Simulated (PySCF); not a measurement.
Metal–ligand bonds in Zn(OCH3)1–Y. Gas-phase values, no solvent. One relaxed conformer stands for each flexible species; it need not be the lowest. Multiplicities are imposed; where one is given, others were not computed. Strings in code marks are SMILES.

The numbers are results of B3LYP-D3(BJ)/def2-TZVP // BP86-D3(BJ)/def2-SVP (PySCF 2.14.0), not measurements. B3LYP has the VWN-RPA correlation part, as in Gaussian. 

```tsv
species	charge on the central atom (Mulliken) (e)	charge on the central atom (meta-Löwdin) (e)
ligand removed as a radical ([Zn(OCH3)])	0.33	0.65
Y = Cl ([Zn(OCH3)(Cl)])	0.59	…
Y = Br ([Zn(OCH3)(Br)])	0.55	1.23
Y = NH2	0.51	1.20
Y = CH3	0.47	1.14
Y = N(CH3)2 ([Zn(OCH3)(N(CH3)2)])	…	1.20
Y = SH ([Zn(OCH3)(SH)])	…	1.18
free radical OH	–	–
free radical NH2 (`[NH2]`)	–	–
free radical OCH3 (`C[O]`)	–	–
free radical N(CH3)2	–	–
free radical SH (`[SH]`)	–	–
```

**Question.** Complete the blanks.

**Answer.** 
- Y = Cl ([Zn(OCH3)(Cl)]), charge on the central atom (meta-Löwdin) (e): 1.26
- Y = N(CH3)2 ([Zn(OCH3)(N(CH3)2)]), charge on the central atom (Mulliken) (e): 0.39
- Y = SH ([Zn(OCH3)(SH)]), charge on the central atom (Mulliken) (e): 0.48
